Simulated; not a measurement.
**Worked example: vertical ionisation energy of C3H7F (1-fluoropropane)**

The species is C3H7F (11 atoms), meant as a singlet with charge 0. SMILES: `CCCF`. Geometry: relaxed at PBE0-D4/def2-TZVP. This is one conformer, not always the lowest.

```
atom    x (Å)    y (Å)    z (Å)
   C  -0.2896   1.2454  -0.1539
   C   0.4717  -0.0449  -0.4031
   C   0.0084  -1.1840   0.4681
   F  -1.3177  -1.4893   0.1996
   H  -1.3571   1.1078  -0.3349
   H   0.0626   2.0446  -0.8090
   H  -0.1665   1.5817   0.8794
   H   0.3783  -0.3468  -1.4512
   H   1.5415   0.0993  -0.2138
   H   0.0732  -0.9239   1.5305
   H   0.5952  -2.0898   0.2883
```

Both states at this one shape; open shells run unrestricted unless said. 1 Eh = 27.2114 eV.

| level | program | singlet C3H7F (Eh) | doublet C3H7F+ (Eh) | HOMO of the first (eV) |
| --- | --- | --- | --- | --- |
| r2SCAN/6-31G* (spherical functions) | unnamed code | -218.238455 | -217.829966 | -7.60 |
| r2SCAN0/6-31G* (spherical functions) | unnamed code | -218.221669 | -217.796021 | -9.24 |

Question: Work out the vertical ionisation energy at each level.

Answer: 
1. r2SCAN/6-31G* (spherical functions): -217.829966 − (-218.238455) = 0.408489 Eh = 11.12 eV; −ε(HOMO) = 7.60 eV.
2. r2SCAN0/6-31G* (spherical functions): -217.796021 − (-218.221669) = 0.425648 Eh = 11.58 eV; −ε(HOMO) = 9.24 eV.

No measured value is set beside it here; the levels span 11.12 to 11.58 eV. In semi-local functionals −ε(HOMO) lies far under the ionisation energy, a result of self-interaction, while the difference of totals does much better.

Time and hardware: 4 timed runs behind this (inputs of 11 atoms) took 10 to 61 s of wall time each, on one thread of Arm Neoverse V1. Launch command of the longest: `dft run molecule.yaml --threads 1 --pin off --max-ram 3480MiB --events-out events.jsonl --progress --plain --runs-dir runs`. The hosts were shared, so the times are rough. The program was a development build.
